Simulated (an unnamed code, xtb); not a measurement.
# Ligand exchange: C3H6 + SiH2(SH)2 → C3H6S + SiH3(SH)

Species: C3H6 `C=CC`, singlet; SiH2(SH)2, singlet; C3H6S (allyl mercaptan) `C=CCS`, singlet; SiH3(SH) (sulfanylsilane), singlet. The partners trade H for SH: C–H and Si–SH bonds give way to C–SH and Si–H.

Shapes, held fixed at every level: PBE0-D4/def2-TZVP. Flexible molecules stand in one conformer, not always the lowest. Programs: unnamed code, xtb 6.7.1. The zero-point and thermal change to 298 K, harmonic and unscaled (PBE0-D4/def2-TZVP), is -6.0 kJ/mol.

Problem. Estimate ΔH(298 K) of this reaction.

Solution. The highest level, CCSD(T)/CBS estimate, gives ΔH(298 K) = +108.1 kJ/mol; the levels span +105.4 to +141.6. The column of differences is taken from that level and isn't an error. No measured value is set beside it here. The CBS estimate extrapolates MP2 from def2-TZVPP and def2-QZVPP and adds CCSD(T) − MP2 in the triple-zeta set, cores frozen. Core time is wall time times threads, on shared x86 and Arm servers, and rough.

| level | kind | ΔH(298 K) (kJ/mol) | less CCSD(T)/CBS estimate | core time (sum over the molecules) |
| --- | --- | --- | --- | --- |
| GFN1-xTB | semi-empirical | +141.6 | +33.5 | – |
| HF/def2-TZVPP | Hartree–Fock | +106.0 | -2.1 | – |
| PBE-D4/def2-TZVPP | GGA | +108.3 | +0.2 | 14 s |
| PBE0-D4/def2-TZVPP | global hybrid | +110.5 | +2.4 | 16 s |
| wB97M-V/def2-TZVPP | range-separated hybrid | +108.5 | +0.4 | 54 s |
| wB97X-V/def2-TZVPP | range-separated hybrid | +106.1 | -2.0 | 37 s |
| B2PLYP/def2-TZVPP | double hybrid | +107.1 | -1.0 | 27 s |
| CCSD/def2-TZVPP | coupled cluster or CI | +105.4 | -2.7 | – |
| CCSD(T)/CBS estimate | coupled cluster or CI | +108.1 | 0.0 | 4.3 min |

Timing: runs on various AMD EPYC, Arm Neoverse and Intel Xeon processors (where recorded). Among them: PBE0-D4/def2-TZVP vibrational analysis in the unnamed code (4 runs, 6 to 10 atoms), 28 to 87 s each on 2 threads. The times give a sense of scale. Some hosts were shared with other jobs. The unnamed code was a development build.
